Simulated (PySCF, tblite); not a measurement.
# N3H10+, an ion with solvent molecules as drawn: NMR shifts, interaction energy, spin-spin couplings and core binding energies, part 4 of 4

tblite 0.8.0 and PySCF 2.14.0. Atoms count from 0, parts from 1. Earlier steps stand in the parts before.

## Step 9: X-ray photoelectron lines: SCAN, X2C

Job settings and geometry (Å):

```
{"job": {"kind": "xps", "holes": 3}, "charge": 1, "multiplicity": 1, "parts": [{"atoms": "0-4", "charge": 1, "multiplicity": 1}, {"atoms": "5-8", "charge": 0, "multiplicity": 1}, {"atoms": "9-12", "charge": 0, "multiplicity": 1}]}
N     -0.161432     0.282423     0.030564
H     -1.010853    -0.260070     0.155837
H     -0.460859     1.220361    -0.219239
H      0.265470     0.358190     0.948862
H      0.878814    -0.392463    -1.132035
N      1.535416    -0.826895    -1.871594
H      2.306141    -0.189972    -2.058667
H      1.022676    -0.964409    -2.739314
H      1.924148    -1.773511    -1.531101
N      2.530318    -3.273737    -0.993982
H      3.164623    -3.694628    -1.666630
H      1.797408    -3.957949    -0.831747
H      3.049135    -3.202689    -0.123705
```

Level: delta-SCF UKS SCAN, pcX-2 on the ionised atom, pcseg-1 elsewhere, spin-free X2C.

The program printed:

```text
ground state, core basis on atom 0 (N), 123 functions
  cycle   1  E = -170.02769303  |g| = 5.10e-01
  cycle   2  E = -169.96661983  |g| = 7.28e-01
  cycle   3  E = -170.07978635  |g| = 6.04e-02
  cycle   4  E = -170.08033709  |g| = 2.95e-02
  cycle   5  E = -170.08052225  |g| = 2.89e-03
  cycle   6  E = -170.08052438  |g| = 9.74e-04
  cycle   7  E = -170.08052335  |g| = 5.34e-04
  cycle   8  E = -170.08052412  |g| = 4.88e-05
  E(ground) = -170.08897387 Eh
hole in N 1s of atom 0
  cycle   1  E = -154.33168903  |g| = 1.84e+00
  cycle   2  E = -153.46823982  |g| = 2.04e+00
  cycle   3  E = -154.87480805  |g| = 5.53e-01
  cycle   4  E = -154.96446139  |g| = 2.87e-01
  cycle   5  E = -154.99851820  |g| = 6.50e-02
  cycle   6  E = -155.00011830  |g| = 2.69e-02
  cycle   7  E = -155.00043364  |g| = 7.20e-03
  cycle   8  E = -155.00046640  |g| = 1.69e-03
  cycle   9  E = -155.00046882  |g| = 5.79e-04
  cycle  10  E = -155.00046978  |g| = 1.31e-04
  E(ion) = -155.00865686 Eh   <S^2> = 0.7636   hole on atom = 1.000   binding energy = 410.356 eV
ground state, core basis on atom 5 (N), 123 functions
  cycle   1  E = -170.08149127  |g| = 7.19e-02
  cycle   2  E = -170.08146943  |g| = 1.57e-02
  cycle   3  E = -170.08141522  |g| = 2.25e-02
  cycle   4  E = -170.08151894  |g| = 7.14e-04
  cycle   5  E = -170.08151975  |g| = 2.18e-04
  E(ground) = -170.08951677 Eh
hole in N 1s of atom 5
  cycle   1  E = -154.26527328  |g| = 1.85e+00
  cycle   2  E = -153.54201206  |g| = 2.09e+00
  cycle   3  E = -154.83322344  |g| = 5.05e-01
  cycle   4  E = -154.89511054  |g| = 2.98e-01
  cycle   5  E = -154.93545034  |g| = 3.69e-02
  cycle   6  E = -154.93597935  |g| = 5.66e-03
  cycle   7  E = -154.93600091  |g| = 2.24e-03
  cycle   8  E = -154.93600715  |g| = 1.21e-03
  cycle   9  E = -154.93600842  |g| = 9.62e-04
  cycle  10  E = -154.93600877  |g| = 2.35e-04
  E(ion) = -154.94481084 Eh   <S^2> = 0.7654   hole on atom = 1.000   binding energy = 412.108 eV
ground state, core basis on atom 9 (N), 123 functions
  cycle   1  E = -170.08058454  |g| = 7.22e-02
  cycle   2  E = -170.08057569  |g| = 1.27e-02
  cycle   3  E = -170.08053713  |g| = 1.90e-02
  cycle   4  E = -170.08060886  |g| = 6.20e-04
  cycle   5  E = -170.08060846  |g| = 2.85e-04
  E(ground) = -170.08896289 Eh
hole in N 1s of atom 9
  cycle   1  E = -154.33249425  |g| = 1.84e+00
  cycle   2  E = -153.50757646  |g| = 2.03e+00
  cycle   3  E = -154.88455431  |g| = 5.35e-01
  cycle   4  E = -154.96560111  |g| = 2.84e-01
  cycle   5  E = -154.99932157  |g| = 6.25e-02
  cycle   6  E = -155.00079779  |g| = 2.60e-02
  cycle   7  E = -155.00109267  |g| = 6.89e-03
  cycle   8  E = -155.00112320  |g| = 1.64e-03
  cycle   9  E = -155.00112592  |g| = 5.54e-04
  cycle  10  E = -155.00112607  |g| = 1.22e-04
  E(ion) = -155.00916636 Eh   <S^2> = 0.7636   hole on atom = 1.000   binding energy = 410.342 eV

== part 1 alone, relaxed ==
ground state, core basis on atom 0 (N), 65 functions
  cycle   1  E = -56.91065400  |g| = 1.34e-01
  cycle   2  E = -56.91341243  |g| = 8.35e-02
  cycle   3  E = -56.91432461  |g| = 4.25e-02
  cycle   4  E = -56.91466552  |g| = 1.60e-03
  cycle   5  E = -56.91466587  |g| = 1.97e-04
  E(ground) = -56.91399558 Eh
hole in N 1s of atom 0
  cycle   1  E = -40.95469617  |g| = 1.84e+00
  cycle   2  E = -40.72426284  |g| = 1.77e+00
  cycle   3  E = -41.57210016  |g| = 2.66e-01
  cycle   4  E = -41.58986052  |g| = 1.68e-02
  cycle   5  E = -41.58993799  |g| = 4.42e-03
  cycle   6  E = -41.58994961  |g| = 1.69e-03
  cycle   7  E = -41.58995146  |g| = 3.20e-04
  E(ion) = -41.58885083 Eh   <S^2> = 0.7630   hole on atom = 1.000   binding energy = 417.018 eV

== part 2 alone, relaxed ==
ground state, core basis on atom 0 (N), 60 functions
  cycle   1  E = -56.53515832  |g| = 4.43e-01
  cycle   2  E = -56.47601523  |g| = 6.96e-01
  cycle   3  E = -56.57726293  |g| = 2.58e-02
  cycle   4  E = -56.57733928  |g| = 5.68e-03
  cycle   5  E = -56.57734189  |g| = 1.51e-03
  cycle   6  E = -56.57734269  |g| = 3.27e-05
  E(ground) = -56.57674257 Eh
hole in N 1s of atom 0
  cycle   1  E = -41.01494862  |g| = 1.84e+00
  cycle   2  E = -40.69594790  |g| = 1.85e+00
  cycle   3  E = -41.65396241  |g| = 2.81e-01
  cycle   4  E = -41.67440345  |g| = 1.73e-02
  cycle   5  E = -41.67449609  |g| = 6.96e-03
  cycle   6  E = -41.67451766  |g| = 1.60e-03
  cycle   7  E = -41.67451990  |g| = 5.30e-04
  cycle   8  E = -41.67452013  |g| = 1.07e-04
  E(ion) = -41.67343436 Eh   <S^2> = 0.7638   hole on atom = 1.000   binding energy = 405.540 eV
```

Wall time 26 s (1 thread of Arm Neoverse N1, shared host); peak memory 0.42 GiB.

Binding energies by hole, beside the orbital energy of the ground state; the difference holds orbital relaxation and, for a density functional, its self-interaction error:

```
     hole  stands for  ΔSCF (eV)  −ε (eV)   ⟨S²⟩
N1s on N0          N0     410.36    390.4  0.764
N1s on N5          N5     412.11    392.2  0.765
N1s on N9          N9     410.34    390.4  0.764
```

## Step 10: Comparing the runs

Energies in kcal/mol, with wall time:

```
                    run  counterpoise  BSSE  electrostatic  Pauli  orbital  dispersion  correlation     time
wB97M-D3(BJ)/def2-TZVPD        -121.7  0.61         -84.51  130.9   -166.4       -2.31            –  2.2 min
 PBE0-D3(BJ)/def2-TZVPD        -125.3  0.55         -85.19  126.7   -165.9       -1.46            –     33 s
         MP2/def2-TZVPD        -119.7  2.60         -88.06  126.2   -162.5           –         2.12    9.4 s
```

## Step 11: Results

This closing draws on all 4 parts.

| quantity | value |
| --- | --- |
| binding energy (GFN2-xTB) | -51.05 kcal/mol (rough: tight binding is poor for bare ions) |
| rotational constants (main isotopes) | 13.14, 2.60, 2.25 GHz |
| shieldings of H (PBE0/pcSseg-2) | H4 16.7, H8 16.8, H6 28.7, H7 28.7, H2 30.2, H10 30.2, H1 30.2, H3 30.2 ppm and more |
| interaction energy, counterpoise (wB97M-D3(BJ)/def2-TZVPD) | -121.7 kcal/mol |
| superposition error | 0.61 kcal/mol |
| binding energy (with deformation) | -46.28 kcal/mol |
| largest coupling of the table (B3LYP/pcJ-1) | ¹J(N,H) N5–H6, -72.9 Hz |
| N1s binding energies, SCAN/pcX-2 | N5 412.11, N0 410.36, N9 410.34 eV |
| range of the interaction energy over the runs of this table | -125.3 to -119.7 kcal/mol |

What this shows: In the one minimum found, at its xTB geometry, the leading contact, judged by the atoms' radii, is H4···N5 (bond, 1.10 Å). Further contacts there: H8···N9 (hydrogen bond, 1.54 Å). A later relaxation moves these distances. Shifts at one fixed geometry are not the observed spectrum, which averages over the motion. At this geometry H4 has moved to N5 of another part (1.08 Å), so this energy is mostly that of cutting a chemical bond between strained fragments, not an intermolecular interaction. The parts are strongly deformed in the cluster, so the interaction energy holds bonds cut by the partition and is not to be read as the attraction of intact molecules. Of the attraction, orbital 66 %, electrostatic 33 %, dispersion 1 %; Pauli repulsion takes back 130.9 kcal/mol. Pairs sum to -110.0 kcal/mol; the many-body rest, -11.77, is cooperative. Of the pairs tabulated at B3LYP/pcJ-1, N5–H6 couples most strongly (-72.9 Hz; Fermi contact -70.4 Hz). N5 binds its N1s electron 1.77 eV more tightly than N9. The interaction energy runs from -125.3 (PBE0-D3(BJ)/def2-TZVPD) to -119.7 kcal/mol (MP2/def2-TZVPD).
